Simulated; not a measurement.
**What a trial cell of RbBa₂ relaxes into**

Level of theory: DFT PBE, scalar-relativistic, plane waves, PAW. Cutoff 420 eV, Γ-centred k mesh, Gaussian smearing, no spin polarisation in the final step.

The start puts RbBa₂ on the AlB2 structure type (P6/mmm, No. 191), with Rb in place of Al, Ba in place of B, at a guessed volume.

```yaml
crystal:
  lattice:
    - [4.88655, 0.00000, 0.00000]
    - [-2.44327, 4.23188, 0.00000]
    - [0.00000, 0.00000, 5.27617]
  atoms:
    - { symbol: Rb, position: [0.00000, 0.00000, 0.00000] }
    - { symbol: Ba, position: [0.33333, 0.66667, 0.50000] }
    - { symbol: Ba, position: [0.66667, 0.33333, 0.50000] }
```

Cell and atoms relax at zero pressure; the relaxation can't lower the symmetry of the start. After a coarse first stage the cell is made exact in the group found at 0.06 Å.

The zero of energy is the elements' standard structures at the same level; no fitted shifts are applied.

**Question.** What does it relax into?

**Answer.** It keeps P6/mmm (No. 191), but not the shape of the type it started on. Conventional cell: a = 7.587 Å, c = 4.285 Å. Rb has 2 Rb at 4.29 Å and 12 Ba at 4.88 Å; Ba is coordinated by 5 Ba at 4.29–4.38 Å and 6 Rb at 4.88 Å.

```xyz
3
Lattice="7.5873 0.0000 0.0000 -3.7937 6.5708 0.0000 0.0000 0.0000 4.2852" Properties=species:S:1:pos:R:3 pbc="T T T"
Rb    0.0000    0.0000    0.0000
Ba    0.0000    4.3805    2.1426
Ba    3.7937    2.1903    2.1426
```

**Question.** What are its volume, energy, density and gap?

**Answer.** The volume per atom is 71.21 Å³. The density is 2.80 g/cm³, the energy over the elements is 0.19 eV/atom and the gap on the 6×6×12 mesh is 0 eV (a metal).

The final run used a 6×6×12 mesh on its 3-atom cell and 0.10 eV smearing. The k mesh leaves about 4 meV/atom of noise in metals. Symmetry constrained the relaxation, so the result can be a saddle point.

Cost: 3 runs of about 3.5 core-minutes in all, on Intel Xeon Platinum 8259CL (Skylake/Cascade Lake) (shared hosts).